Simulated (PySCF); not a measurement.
Work out the structure from these simulated measurements.

Formula: C7H8.

| Quantity | Value |
| --- | --- |
| Dipole | 0.04 D [CAM-B3LYP/def2-SVPD] |
| Polarisability | 71.7 au [CAM-B3LYP/def2-SVPD] |
| 1H NMR | chemical shifts (computed TMS as zero) by class: 6.94 (4 H), 3.63 (2 H), 2.23 (2 H) ppm [GIAO KT3/pcSseg-2] |
| Triplet | lowest triplet excitation (Tamm–Dancoff): 3.53 eV [TDA CAM-B3LYP/def2-SVPD] |
| 13C NMR | chemical shifts (computed TMS as zero) by class: 144.4 (4 C), 81.6 (1 C), 55.6 (2 C) ppm [GIAO KT3/pcSseg-2] |
| UV, first state | lowest singlet excitation: 5.21 eV (238 nm, f = 0.000) [TDDFT CAM-B3LYP/def2-SVPD] |
| Rotational structure | rotational constants A, B, C: 4.312, 3.628, 3.198 GHz [PBE0-D3(BJ)/def2-SVP] |
| Valence photoelectron | vertical ionisation energy: 8.60 eV [ΔSCF CAM-B3LYP/def2-SVPD] |
| UV, strongest line | among the 10 lowest singlet transitions: S4 at 7.08 eV (175 nm, f = 0.182) [TDDFT CAM-B3LYP/def2-SVPD] |
| Couplings | largest of the computed one-bond spin–spin couplings (means over like bonds): 13C–1H +183.9 (×4), 13C–1H +152.6 (×2), 13C–1H +141.6 (×2), 13C–13C +84.4 (×2), 13C–13C +37.0 (×4), 13C–13C +32.2 (×2) Hz [B3LYP/pcJ-1, spin–dipole term left out] |

Gas-phase values; electronic properties from PySCF, density fitting. Levels stand in brackets. Geometry: PBE0-D3(BJ)/def2-SVP; no solvent, vibrations or thermal averaging. NMR values are class means; diastereotopic atoms form classes of their own.

Question: Propose a structure and show how it fits.

Answer: Numbering: `[CH:1]1=[CH:2][C@@H:3]2[CH:4]=[CH:5][C@H:6]1[CH2:7]2`. Its formula, C7H8, gives 4 degrees of unsaturation: 2 rings and 2 π bonds in the structure found. 7 carbons fall into 3 classes; from least to most shielded: alkene CH carbon [C1/C2/C4/C5] (144.4 ppm, 4 C), ring CH2 carbon [C7] (81.6 ppm), sp3 carbon at a ring junction [C3/C6] (55.6 ppm, 2 C). Hydrogen classes from least to most shielded: 4 H on 4 alkene CH carbons, C1/C2/C4/C5 (6.94 ppm), 2 H on 2 like atoms (sp3 carbon at a ring junction), C3/C6 (3.63 ppm), 2 H on a ring CH2 carbon, C7 (2.23 ppm). The couplings run between: +183.9 Hz, alkene CH carbon [C1] and its hydrogen (with 3 like pairs); +152.6 Hz, sp3 carbon at a ring junction [C3] and its hydrogen (with 1 like pair); +141.6 Hz, ring CH2 carbon [C7] and its hydrogen (with 1 like pair); +84.4 Hz, alkene CH carbon [C1] and alkene CH carbon [C2] (with 1 like pair); +37.0 Hz, alkene CH carbon [C1] and sp3 carbon at a ring junction [C6] (with 3 like pairs); +32.2 Hz, sp3 carbon at a ring junction [C3] and ring CH2 carbon [C7] (with 1 like pair). The first electron is taken from the HOMO, whose largest Löwdin shares are 0.21 on each of 4 atoms of one kind (alkene CH carbon). The optimised geometry has point group C2v and is an asymmetric top. Structure: norbornadiene (`C1=C[C@H]2C=C[C@@H]1C2`). Computed isomers that give other values at the same levels: `C[C@@]12C=C[C@H]3[C@@H]1[C@H]32` (rotational constant A: 5.267 GHz; this holds for the one conformer computed); `Cc1ccccc1` (rotational constant A: 5.537 GHz; this holds for the one conformer computed); `C=CC#CC(=C)C` (rotational constant A: 7.826 GHz; this holds for the one conformer computed). The assignments are read from this structure; whether some other isomer fits the data as well wasn't checked.

Wall-clock times with 15 atoms in the input: PBE0-D3(BJ)/def2-SVP geometry optimisation (4 runs), 22 to 97 s each; B3LYP/pcJ-1 indirect spin-spin coupling, 49 s; KT3/pcSseg-2 NMR shielding, 80 s; TDDFT CAM-B3LYP/def2-SVPD, 86 s. They ran on one thread of Intel Xeon Platinum 8488C (where recorded). This isn't a like-for-like benchmark. Some hosts were shared, so the times are rough.
